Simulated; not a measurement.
**Isomers**

Structures of C2H3ClF (charge +1), singlet, relaxed at PBE0-D4/def2-TZVP (vibrations not checked; lower isomers may exist, and structures with a doubtful reference or unclear bonds are left out). Computed with an electronic-structure code (basis: def2-TZVPP); correlated methods freeze the cores. B3LYP uses VWN-RPA correlation.

(1) Rank them by CCSD(T) energy, lowest first, and give each one's height above the lowest. Links in brackets join atoms within 1.22 times the sum of their covalent radii (1.1 for two metals). (Judge from chemistry; the value comes from the calculation.)
A.
C₂H₃ClF ([F][CH2][CH][Cl]), total charge +1
```
7
angstrom
F 1.0279 1.3738 0.1663
C -0.0913 0.6488 0.0437
C 0.2043 -0.7737 -0.0463
Cl -0.9347 -1.9001 -0.2008
H -0.6723 0.9480 -0.8517
H -0.7779 0.8152 0.8979
H 1.2441 -1.1119 -0.0091
```
B.
C₂H₃ClF ([CH3][C]([F])[Cl]), total charge +1
```
7
angstrom
C 0.0073 0.6750 0.1121
C 0.0068 -0.7528 -0.1203
F 1.0869 -1.3877 0.0500
Cl -1.2786 -1.6327 -0.5896
H 0.3636 0.8485 1.1393
H 0.7783 1.1199 -0.5361
H -0.9643 1.1299 -0.0554
```
C.
C₂H₃ClF ([CH2][C]([F])[ClH]), total charge +1
```
7
angstrom
C 0.2898 0.4598 0.0554
C -0.0292 -0.8047 0.1470
F 0.5339 -1.7999 0.7366
Cl -1.5987 -1.3562 -0.5978
H 1.1928 0.7943 0.5570
H -0.3092 1.1675 -0.4997
H -1.1347 -2.1590 -1.5197
```

(2) Do PBE-D4, r2SCAN-D4, PBE0-D4, B3LYP-D4, wB97M-V, HF, MP2 give the same order? (A judgement: the text doesn't fix the answer.)

No T1 diagnostic of these runs exceeds 0.018.

For scale, one of the runs: CCSD(T)/def2-TZVPP, 177 basis functions, launched by `dft run in.yaml --threads 2 --pin off --events-out ev --progress --plain --max-ram 4352MiB`. Time: 57 s of wall clock on 2 CPU threads of an Arm Neoverse V1; the host was shared. Peak host memory: 1.7 GiB.

Answers

(1) Computed: B (0.00 kcal/mol), A (22.45 kcal/mol), C (35.93 kcal/mol). Heights count from the lowest.

(2) Computed: All do.
